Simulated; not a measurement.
System: MgSiN₂ (Pna2₁, No. 33). Method: PBEsol (PAW).

Numerical settings: plane-wave cutoff 520 eV, 6×6×8 k mesh (along the axes of the cell as run), Fermi–Dirac smearing 0.01 eV, scalar-relativistic PAW data made under PBE.

Cell (measured lattice):

```xyz
16
Lattice="5.2708 0.0000 0.0000 0.0000 6.4692 0.0000 0.0000 0.0000 4.9840" Properties=species:S:1:pos:R:3 pbc="T T T"
N      0.2562     0.6185     1.7304
N      5.0146     5.8507     4.2224
N      2.3792     3.8531     4.2224
N      2.8916     2.6161     1.7304
N      0.5724     4.2393     2.0444
N      4.6984     2.2299     4.5364
N      2.0630     1.0047     4.5364
N      3.2078     5.4645     2.0444
Si     0.3653     0.8080     0.0000
Si     4.9055     5.6612     2.4920
Si     2.2701     4.0426     2.4920
Si     3.0007     2.4266     0.0000
Mg     0.4454     4.0271     4.9172
Mg     4.8254     2.4421     2.4252
Mg     2.1900     0.7925     2.4252
Mg     3.0808     5.6767     4.9172
```

Q: What does this level give for the band gap and smallest direct gap on the k points sampled?

A: 
- band gap: 4.06 eV (indirect)
- smallest direct gap on the k points sampled: 4.50 eV

Note: cell and atoms aren't relaxed at this level (largest force component 0.15 eV/Å, pressure 0.7 GPa).

Static lattice: no zero-point or thermal effects.
